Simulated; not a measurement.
# Pulling the pair apart

The pair of CO₂ (SMILES O=C=O, atoms 1–3) and OCS (SMILES O=C=S, atoms 4–6), both closed shells, in one local arrangement (a lower one may exist), relaxed at PBE0-D4/def2-TZVP:

O1  (0.130, 0.871, -2.474)
C2  (-0.013, -0.109, -1.877)
O3  (-0.157, -1.093, -1.284)
O4  (0.170, 1.056, 1.019)
C5  (0.030, 0.208, 1.789)
S6  (-0.160, -0.934, 2.828)
(Å)

OCS is shifted rigidly along the line between the mean atom positions of the two fragments (negative: closer). Counterpoise interaction energies in kcal/mol. Program: an electronic-structure code. Basis: def2-TZVPPD. Cores are frozen in the correlated methods. B3LYP uses VWN-RPA correlation.

| shift (Å) | wB97M-V | B3LYP-D4 | MP2 |
| --- | --- | --- | --- |
| -0.31 | -1.04 | -1.12 | -0.84 |
| -0.16 | -1.27 | -1.42 | -1.13 |
| 0.00 | -1.28 | -1.46 | -1.18 |
| 0.16 | -1.18 | -1.36 | -1.12 |
| 0.38 | -0.99 | -1.14 | -0.95 |
| 0.78 | -0.66 | -0.74 | -0.63 |
| 1.56 | -0.28 | -0.31 | -0.27 |
| 3.13 | -0.07 | -0.08 | -0.06 |

Q: What does CCSD(T) give at these shifts? (To be estimated.)

A: Computed: -0.78, -1.10, -1.17, -1.11, -0.95, -0.64, -0.28, -0.07 kcal/mol. For zero shift, CCSD(T) at an estimated basis limit (MP2 extrapolated from triple and quadruple zeta, plus CCSD(T) − MP2 in triple zeta) gives -1.33 kcal/mol. These are counterpoise interaction energies, counted from the two frozen fragments.

T1 diagnostic: at most 0.020.

For scale, one of the runs: CCSD(T)/def2-TZVPPD, 245 basis functions, launched by `dft run in.yaml --threads 4 --pin off --events-out ev --progress --plain --max-ram 9574MiB`. Time: 2.4 min of wall clock on 4 CPU threads of an Arm Neoverse V2; the host was shared. Peak host memory: 5.2 GiB.
